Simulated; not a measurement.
# Four-centre ligand exchange

Start structure (SiH$_{5}$F, singlet), relaxed at PBE0-D4/def2-TZVP:

```
7
angstrom
Si -0.6340 -0.9441 0.0902
F 0.8731 -0.5312 0.4402
H -0.5948 -2.0493 -0.8957
H -1.3196 0.2399 -0.4781
H -1.2968 -1.3823 1.3407
H 1.5103 1.9798 -0.1318
H 1.4618 2.6872 -0.3656
```

The step: SiH₃F ([F][SiH3]) + H₂ → SiH₄ + HF; bonds formed: Si1–H7, F2–H6; bonds broken: Si1–F2, H6–H7. Basis: def2-TZVPP and def2-QZVPP; cores frozen in the correlated methods. Extrapolation: Hartree–Fock as exp(−7.88 √X), correlation as X^−2.97. Energies below are by CCSD(T) at an estimated basis limit (MP2 extrapolated from triple and quadruple zeta, plus CCSD(T) − MP2 in triple zeta).

**Question.** What are the electronic barrier and the energy of the step, from the start structure to the end structure? (Judge from chemistry; the value comes from the calculation.)

**Answer.** Computed: Barrier 250.8 kJ/mol; step energy 102.1 kJ/mol (uphill); reverse barrier, their difference, 148.8 kJ/mol. Barrier and step energy count from the start structure, the reverse barrier from the end structure.

The saddle point: One imaginary mode of 1132i cm⁻¹.
```tsv
pair	start (Å)	saddle (Å)	end (Å)
Si1–H7	4.22	1.70	1.49
F2–H6	2.65	1.21	0.93
Si1–F2	1.60	1.94	3.54
H6–H7	0.75	0.97	1.78
```

Zero-point energy (harmonic, PBE0-D4): ZPE is 101.4 kJ/mol at the start and 107.9 kJ/mol at the saddle, so the barrier goes from 250.8 to 257.4 kJ/mol.

T1 diagnostic: at most 0.014.

Labels in which every atom is bracketed show which atoms are joined, not bond orders.

For scale, one of the runs: CCSD(T)/def2-TZVPP, 143 basis functions (an equivalent command: `dft run in.yaml --threads 2`). Time: 6.5 s of wall clock on 2 CPU threads; the host was shared. Peak host memory: 0.99 GiB.
